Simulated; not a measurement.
Two members of one family (Series SiH3X), computed with an electronic-structure code in the gas phase. Binding counts from free atoms in the multiplicity of their measured ground term, without zero-point energy. The structures are stationary points that may keep the symmetry of their start.

First: Si(SMe)H3 (singlet, charge 0, PBE-D4/def2-TZVP geometry).

```tsv
atom	x (Å)	y (Å)	z (Å)
Si1	-0.9298	0.3538	1.1120
S2	-0.0374	-1.3238	0.1313
C3	0.9493	-0.4301	-1.1276
H4	0.3000	0.1505	-1.7963
H5	1.4735	-1.1939	-1.7143
H6	1.6894	0.2283	-0.6566
H7	0.1013	1.2301	1.7557
H8	-1.8408	-0.2088	2.1512
H9	-1.7053	1.1939	0.1446
```

| level | HOMO (eV) | LUMO (eV) | gap (eV) | binding per atom (eV) |
| --- | --- | --- | --- | --- |
| LDA (SPW92)/def2-TZVP | -5.83 | -0.97 | 4.86 | 3.75 |
| BLYP-D4/def2-TZVP | -5.60 | -0.64 | 4.96 | 3.33 |
| B97M-V/def2-TZVP | -6.15 | -0.62 | 5.53 | 3.37 |
| PBE0-D4/def2-SVP | -6.87 | 0.52 | 7.39 | 3.33 |
| PBE0-D4/def2-TZVP | -6.95 | 0.11 | 7.07 | 3.34 |

Second: Si(vinyl)H3 (singlet, charge 0, PBE-D4/def2-TZVP geometry).

```xyz
9

Si    0.698   -1.088   -0.071
C    -0.341    0.403   -0.504
C    -0.777    1.289    0.401
H    -0.610    0.563   -1.556
H    -0.543    1.187    1.465
H    -1.386    2.154    0.124
H     0.958   -1.094    1.402
H     2.003   -1.058   -0.805
H    -0.002   -2.354   -0.456
```

Q: Estimate how these quantities change from the first to the second (second minus first).

A: 
```csv
level,Δ HOMO (eV),Δ LUMO (eV),Δ gap (eV),Δ binding per atom (eV)
LDA (SPW92)/def2-TZVP,-1.18,-0.79,0.39,0.40
BLYP-D4/def2-TZVP,-1.10,-0.76,0.34,0.38
B97M-V/def2-TZVP,-0.96,-0.73,0.23,0.35
PBE0-D4/def2-SVP,-1.06,-0.87,0.19,0.39
PBE0-D4/def2-TZVP,-1.02,-0.64,0.38,0.37
```

Time and hardware: 16 timed runs behind this (inputs of 9 atoms) took 0.5 to 12 s of wall time each (median 1.7 s), on 4 threads of Arm Neoverse N1 or Arm Neoverse V1. For example: PBE0-D4/def2-SVP single point (2 runs), 0.5 to 1.1 s each; BLYP-D4/def2-TZVP single point (2 runs), 0.85 to 1.4 s each; B97M-V/def2-TZVP single point (2 runs), 4.1 to 7 s each; PBE-D4/def2-TZVP relaxation (2 runs), 6.5 to 12 s each. The times give a sense of scale, and aren't a controlled comparison. The hosts were shared, so the times are rough. The program was a development build.
